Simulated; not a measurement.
# Molecular dynamics of BH₈NSi

Input:

```yaml
crystal:
  periodic: [false, false, false]
  atoms:
    - { symbol: B, position_ang: [-0.250125, 0.219325, 0.541329] }
    - { symbol: "N", position_ang: [0.364801, -0.305234, 1.896801] }
    - { symbol: H, position_ang: [-0.247259, -0.780477, 2.546738] }
    - { symbol: H, position_ang: [1.307951, -0.670228, 1.883397] }
    - { symbol: H, position_ang: [0.484791, 0.132023, -0.4016] }
    - { symbol: H, position_ang: [-1.415693, -0.021196, 0.39694] }
    - { symbol: Si, position_ang: [-0.395722, 2.46164, 0.625155] }
    - { symbol: H, position_ang: [-0.981746, 2.598072, -0.734564] }
    - { symbol: H, position_ang: [-1.341298, 3.076023, 1.60336] }
    - { symbol: H, position_ang: [0.868509, 3.254451, 0.668844] }
    - { symbol: H, position_ang: [0.146891, 1.008602, 1.620502] }
basis:
  gaussian: { orbitals: "6-31G*" }
hamiltonian:
  xc: b3lyp
  dispersion: d4
md:
  timestep: 0.5
  n_steps: 200
  ensemble: nve
  temperature: 300.0
  initial_velocities: maxwell_boltzmann
  seed: 11048
```

Run as:

```bash
$ dft run input.yaml --threads 1 --pin off --max-ram 2048MiB --backend cpu --events-out ev --progress --plain --runs-dir out
```

It starts at the highest image of a converged band. Of that band: Neighbouring images differ by up to 2.1 eV, so the band resolves the path poorly. A vibrational analysis at the climbing image gives one clearly imaginary mode, 1499i cm⁻¹: a first-order saddle point.

Output, in part (step lines, the closing report, with atoms numbered from 0):

```
md step     0: t =     0.00 fs  T =   300.0 K  F+E_penalty+E_count = -10172.97466877 eV  E_kin = 0.349002 eV  conserved = -10172.62566677 eV  (24 SCF iters)
[... lines left out ...]
Total energy: -10174.75415607 eV, -373.9153185394 hartree
Atom 0 at     0.205881    -1.685211     0.833297 Å, force    -0.011013    -1.059852     1.479307 eV/Å
Atom 1 at     0.591487    -2.126038     2.107340 Å, force     0.031908     0.622029    -0.702045 eV/Å
Atom 2 at     0.060274    -2.555215     2.833136 Å, force    -0.748462    -0.257150     0.242681 eV/Å
Atom 3 at     1.466362    -1.805769     2.450283 Å, force     0.992740     0.000540     0.353096 eV/Å
Atom 4 at     1.052877    -1.244212     0.194562 Å, force     0.715470     0.789708    -0.831553 eV/Å
Atom 5 at    -0.879096    -1.897681     0.497644 Å, force    -0.981826    -0.088173    -0.542278 eV/Å
Atom 6 at    -0.679186     4.089867     0.398772 Å, force    -1.966829     0.086352     0.666574 eV/Å
Atom 7 at    -1.530201     3.305290     1.379230 Å, force     0.209886     0.348037    -0.229146 eV/Å
Atom 8 at    -1.580966     4.379978    -0.763895 Å, force     0.509284    -0.494498    -0.234133 eV/Å
Atom 9 at     0.540411     3.338134     0.342858 Å, force     0.917499    -0.426695    -0.638501 eV/Å
Atom 10 at    -0.449892     5.437156     0.900566 Å, force     0.331343     0.479701     0.435999 eV/Å
Dipole moment:     0.179997    -0.071562     0.335178 e Å
```

The steps, from the saved trajectory:

```csv
time (fs),T (K),potential energy less start (eV),conserved less start (meV/atom)
0,300,0.000,0.00
3,147,0.180,0.20
6,176,0.146,0.13
9,287,0.016,0.09
12,388,-0.102,0.03
15,345,-0.050,0.17
18,529,-0.266,0.05
21,723,-0.491,0.10
24,974,-0.784,0.06
27,1143,-0.979,0.11
30,1395,-1.272,0.13
33,1667,-1.590,0.03
36,1755,-1.691,0.14
39,1879,-1.837,0.04
42,1779,-1.719,0.14
45,1827,-1.775,0.07
48,1791,-1.733,0.17
51,1934,-1.900,0.06
54,2016,-1.995,0.09
57,1961,-1.931,0.15
60,1953,-1.923,0.05
63,1822,-1.769,0.18
66,1894,-1.854,0.11
69,1985,-1.959,0.09
72,2016,-1.995,0.09
75,1921,-1.885,0.11
78,1803,-1.747,0.11
81,1734,-1.667,0.19
84,1908,-1.870,0.06
87,1967,-1.937,0.16
90,2059,-2.046,0.03
93,1860,-1.813,0.15
96,1798,-1.741,0.14
99,1847,-1.798,0.10
```

The run went to its last step. The conserved energy stayed within 0.22 meV per atom of its start (net change 0.17 meV per atom), so the integration is sound. The kinetic energy rose, since the run started high on the potential surface and went downhill. It ends in pieces (BH4N + H4Si), so much of that is their flight and rotation, not heat. A run of 0.1 ps of so small a system gives no equilibrium averages. The orbitals stay closed-shell, which can raise the energy where a bond breaks towards radicals; this wasn't checked here.

Between its relaxed ends the band would form B1–Si7, N2–H11 and break Si7–H11. These pairs go: B1–Si7 2.25 → 5.86 Å, N2–H11 1.36 → 7.73 Å, Si7–H11 1.84 → 1.46 Å. In the last frame they stand as before the step (other bonds may differ from the relaxed reactants and products). Also parted: B1–H11 1.39 → 7.15 Å. It ends as BH4N + H4Si. Pairs count as bonded within 1.25 times the sum of covalent radii (0.12 Å more for H–H).

Last frame:

```xyz
11
Properties=species:S:1:pos:R:3
B 0.206 -1.685 0.833
N 0.592 -2.126 2.107
H 0.060 -2.555 2.833
H 1.466 -1.806 2.450
H 1.053 -1.244 0.195
H -0.879 -1.898 0.498
Si -0.679 4.090 0.399
H -1.530 3.305 1.379
H -1.581 4.380 -0.764
H 0.540 3.338 0.343
H -0.450 5.437 0.901
```

The run took 7.8 min on 1 thread of Arm Neoverse V1, with other jobs on the host, peak memory 0.12 GiB.
